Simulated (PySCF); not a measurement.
PySCF input:

```python
from pyscf import gto, scf, dft

mol = gto.M(
    atom='''
    C    -0.00000000   -0.00000000   -0.62581248
    N     0.00000000    0.00000000    0.53641070
    ''',
    basis='def2-tzvpd',
    charge=0,
    spin=1,
    symmetry='C2v',
    verbose=4,
)

mf = dft.UKS(mol, xc='tpss').density_fit(auxbasis='def2-universal-jkfit')
mf.grids.level = 3
mf.conv_tol = 1e-9
mf.max_cycle = 100
mf.max_memory = 1500
mf.kernel()
if not mf.converged:
    mf = mf.newton()
    mf.kernel(mf.make_rdm1())
mf.analyze()
```

Which total energy does the run end on?

-92.76887 Eh (TPSS/def2-TZVPD).
